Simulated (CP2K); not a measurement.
# PM6 run of CH4O2S (SMILES OC(O)S)

Aim: the vertical electron affinity of CH4O2S at PM6, from 2 runs. 

The results are computed with CP2K 2026.2.

1 further run of the same task is left out (set aside as unsound or not needed).

### Step 1. The system as given

CH4O2S: 8 atoms, total charge 0, spin state singlet. As SMILES, `OC(O)S`. Geometry: relaxed at GFN2-xTB. This is one conformer, not always the lowest.

Bond lengths: O1–C2 1.387 Å, C2–O3 1.373 Å, C2–S4 1.841 Å, O1–H5 0.965 Å, C2–H6 1.097 Å, O3–H7 0.967 Å, S4–H8 1.331 Å. Angles: O1–C2–O3 113.1°, O1–C2–S4 105.4°, O3–C2–S4 112.7°, O1–C2–H6 113.0°, O3–C2–H6 106.2°, S4–C2–H6 106.3°, C2–O1–H5 110.2°, C2–O3–H7 110.2°, C2–S4–H8 94.1°.

### Step 2. Energy and gradient at PM6

qs.inp reads:

```
&GLOBAL
    PROJECT qs
    RUN_TYPE ENERGY_FORCE
    PRINT_LEVEL MEDIUM
&END GLOBAL

&FORCE_EVAL
    METHOD QUICKSTEP
    &DFT
        &QS
            METHOD PM6
            EPS_DEFAULT 1.0E-10
            &SE
                &COULOMB
                    CUTOFF [angstrom] 50
                    RC_RANGE [angstrom] 0
                &END COULOMB
                &EXCHANGE
                    CUTOFF [angstrom] 50
                    RC_RANGE [angstrom] 0
                &END EXCHANGE
            &END SE
        &END QS
        &POISSON
            PERIODIC NONE
            POISSON_SOLVER ANALYTIC
        &END POISSON
        &SCF
            SCF_GUESS ATOMIC
            EPS_SCF 1.0E-06
            MAX_SCF 100
            ADDED_MOS 2
            &DIAGONALIZATION
                ALGORITHM STANDARD
            &END DIAGONALIZATION
            &MIXING
                METHOD DIRECT_P_MIXING
                ALPHA 0.4
            &END MIXING
        &END SCF
        ! extra output
        &PRINT
            &MOMENTS
                PERIODIC F
                REFERENCE COM
                MAX_MOMENT 1
            &END MOMENTS
            &MO ON
                ENERGIES T
                OCCUPATION_NUMBERS T
                NDIGITS 6
                &EACH
                    QS_SCF 0
                &END EACH
                ADD_LAST NUMERIC
            &END MO
            &HIRSHFELD OFF
            &END HIRSHFELD
        &END PRINT
    &END DFT
    ! atoms, cell and kinds
    &SUBSYS
        &CELL
            ABC 10.7 11 10.3
            PERIODIC NONE
        &END CELL
        &COORD
            O      4.173100     6.158085     4.382645
            C      4.935270     6.285285     5.534745
            O      6.204820     6.748985     5.292575
            S      4.924590     4.617445     6.314965
            H      4.021850     7.024505     3.985035
            H      4.493050     6.971765     6.267685
            H      6.678150     6.138475     4.710305
            H      4.746290     3.975495     5.163205
        &END COORD
    &END SUBSYS
    ! extra output
    &PRINT
        &FORCES ON
        &END FORCES
    &END PRINT
&END FORCE_EVAL
```

The run is started by

```
$ OMP_NUM_THREADS=1 cp2k.psmp qs.inp > qs.out
```

Log:

```text
CP2K| version string:                                       CP2K version 2026.2
[...]
 GLOBAL| Method name                                                        CP2K
[...]
 GLOBAL| Run type                                                   ENERGY_FORCE
[...]
                             - Atoms:                                          8
[...]
                             - Spherical basis functions:                     25
[...]
 Number of electrons:                                                         26
[...]
     1 P_Mix/Diag. 0.40E+00    0.0     0.79544631       -28.9817612927 -2.90E+01
[...]
    26 DIIS/Diag.  0.28E-06    0.0     0.00000089       -34.3556379400  5.76E-13
  *** SCF run converged in    26 steps ***
  Core-core repulsion energy [eV]:                           1701.22385590698241
  Core Hamiltonian energy [eV]:                             -1541.96150232474656
  Two-electron integral energy [eV]:                        -2188.25361041155111
  Electronic energy [eV]:                                   -2636.08830753052234
  Total energy [eV]:                                         -934.86445162353982
  Atomic reference energy [eV]:                               930.67960545952246
  Heat of formation [kcal/mol]:                               -96.50485278052351
[...]
 SE_DIPOLE| Moment [Debye]          0.16828702      -0.48121423       1.23257014
 SE_DIPOLE| Derivative [a.u.]       0.00000000       0.00000000       0.00000000
 ENERGY| Total FORCE_EVAL ( QS ) energy [hartree]            -34.355637940049370
 FORCES| Atomic forces [hartree/bohr]
 FORCES|   Atom     x               y               z               |f|
 FORCES|      1  5.29891855E-04 -1.00959756E-02 -8.18759373E-03   1.30094657E-02
 FORCES|      2 -1.01814253E-02 -2.54304768E-03  3.52627522E-02   3.67911702E-02
 FORCES|      3  4.32733611E-03  1.58014551E-03 -4.83449208E-03   6.67794963E-03
 FORCES|      4  3.33964291E-03  5.45404039E-03 -1.35341421E-04   6.39672484E-03
 FORCES|      5 -4.36676472E-03  7.48972154E-03 -1.00950112E-02   1.33069085E-02
 FORCES|      6 -3.04707890E-03  1.07757125E-02  4.64596633E-03   1.21237648E-02
 FORCES|      7  1.25721847E-02 -2.01577360E-03 -7.31059549E-03   1.46822334E-02
 FORCES|      8 -3.17378666E-03 -1.06448231E-02 -9.34568456E-03   1.45164390E-02
 FORCES| Sum     8.32667268E-17  6.52256027E-16 -3.74700271E-16
 FORCES| Total atomic force                                       7.56816732E-16
[...]
```

Wall time 0.96 s (1 thread of Intel Xeon 6975P-C (Granite Rapids), shared host); peak memory 0.18 GiB.

### Step 3. The doublet anion

gas.inp reads:

```
&FORCE_EVAL
    METHOD QS
    &DFT
        CHARGE -1
        MULTIPLICITY 2
        UKS T
        &QS
            METHOD PM6
            EPS_DEFAULT 1.0E-10
            &SE
                &COULOMB
                    CUTOFF [angstrom] 50
                    RC_RANGE [angstrom] 0
                &END
                &EXCHANGE
                    CUTOFF [angstrom] 50
                    RC_RANGE [angstrom] 0
                &END
            &END
        &END
        &POISSON
            PERIODIC NONE
            POISSON_SOLVER ANALYTIC
        &END
        &SCF
            SCF_GUESS ATOMIC
            EPS_SCF 1.0E-06
            MAX_SCF 80
            &DIAGONALIZATION
                ALGORITHM STANDARD
            &END
            &MIXING
                METHOD DIRECT_P_MIXING
                ALPHA 0.4
            &END
        &END
        &PRINT
            &MOMENTS
                PERIODIC F
                REFERENCE COM
                MAX_MOMENT 1
            &END
            &MO ON
                ENERGIES T
                OCCUPATION_NUMBERS T
                NDIGITS 6
                &EACH
                    QS_SCF 0
                &END
                ADD_LAST NUMERIC
            &END
            &HIRSHFELD OFF
            &END
        &END
    &END
    &SUBSYS
        &CELL
            ABC 10.7 11 10.3
            PERIODIC NONE
        &END
        &COORD
            O      4.173100     6.158085     4.382645
            C      4.935270     6.285285     5.534745
            O      6.204820     6.748985     5.292575
            S      4.924590     4.617445     6.314965
            H      4.021850     7.024505     3.985035
            H      4.493050     6.971765     6.267685
            H      6.678150     6.138475     4.710305
            H      4.746290     3.975495     5.163205
        &END
    &END
    &PRINT
        &FORCES ON
        &END
    &END
&END

&GLOBAL
    PROJECT gas
    RUN_TYPE ENERGY_FORCE
    PRINT_LEVEL MEDIUM
&END
```

The run is started by

```
$ OMP_NUM_THREADS=1 cp2k.psmp -i gas.inp -o gas.out
```

Log:

```text
CP2K| version string:                                       CP2K version 2026.2
[...]
 GLOBAL| Method name                                                        CP2K
[...]
 GLOBAL| Run type                                                   ENERGY_FORCE
[...]
                             - Atoms:                                          8
[...]
                             - Spherical basis functions:                     25
[...]
 Number of electrons:                                                         14
[...]
     1 P_Mix/Diag. 0.40E+00    0.0     0.40247648       -29.1612459145 -2.92E+01
[...]
    60 DIIS/Diag.  0.73E-06    0.0     0.00000069       -34.4046955162 -9.20E-12
  *** SCF run converged in    60 steps ***
  Core-core repulsion energy [eV]:                           1701.22385590698241
  Core Hamiltonian energy [eV]:                             -1584.42292884354447
  Two-electron integral energy [eV]:                        -2106.00060644593441
  Electronic energy [eV]:                                   -2637.42323206651190
  Total energy [eV]:                                         -936.19937615952938
  Atomic reference energy [eV]:                               930.67960545952246
  Heat of formation [kcal/mol]:                              -127.28894633370373
[...]
 SE_DIPOLE| Moment [Debye]         -0.17237738      -4.10980218       4.81925197
 SE_DIPOLE| Derivative [a.u.]       0.00000000       0.00000000       0.00000000
 ENERGY| Total FORCE_EVAL ( QS ) energy [hartree]            -34.404695516213380
 FORCES| Atomic forces [hartree/bohr]
 FORCES|   Atom     x               y               z               |f|
 FORCES|      1 -5.93375507E-03  5.91213963E-03 -2.58103831E-02   2.71355619E-02
 FORCES|      2 -2.39585287E-02 -3.82399037E-02  6.50302368E-02   7.91532250E-02
 FORCES|      3  2.50769042E-02  1.69493244E-02 -2.12134795E-02   3.69613640E-02
 FORCES|      4  4.21200498E-03  1.13824206E-02 -1.00813957E-03   1.21785397E-02
 FORCES|      5 -4.19960013E-03  2.00375449E-03 -9.10945489E-03   1.02290685E-02
 FORCES|      6 -2.97041618E-04  9.19383052E-03 -1.14314972E-03   9.26938750E-03
 FORCES|      7  7.43341232E-03 -3.10977836E-03  1.15230019E-03   8.13966436E-03
 FORCES|      8 -2.33339597E-03 -4.09178758E-03 -7.89793019E-03   9.19591016E-03
 FORCES| Sum    -9.08995101E-16 -5.96744876E-16 -5.55111512E-17
 FORCES| Total atomic force                                       1.08878741E-15
[...]
```

Run time: 1 s. Hardware: 1 thread of Intel Xeon 6975P-C (Granite Rapids), shared host; peak memory 0.19 GiB.

### Step 4. What came out

Level: PM6.

| quantity | value |
| --- | --- |
| singlet CH4O2S: total energy | -34.35564 Eh |
| singlet CH4O2S: dipole moment | 1.33 D |
| singlet CH4O2S: HOMO energy | -9.64 eV |
| singlet CH4O2S: LUMO energy | -0.36 eV |
| singlet CH4O2S: HOMO–LUMO gap | 9.28 eV |
| singlet CH4O2S: heat of formation at this unrelaxed shape | -96.5 kcal/mol |
| singlet CH4O2S: largest force on an atom | 1.892 eV/Å |
| doublet anion: total energy | -34.40470 Eh |
| doublet anion: HOMO energy (highest over α and β) | -1.93 eV |
| doublet anion: heat of formation at this unrelaxed shape | -127.3 kcal/mol |
| doublet anion: largest force on an atom | 4.070 eV/Å |
| vertical electron affinity (to the doublet anion) | 1.335 eV |

In words: At fixed nuclei the extra electron is bound by 1.33 eV (31 kcal/mol). The largest force (singlet CH4O2S) is 1.89 eV/Å: the shape isn't a stationary point for this species at this level. A minimal valence basis can't be trusted even for the sign of an electron affinity.
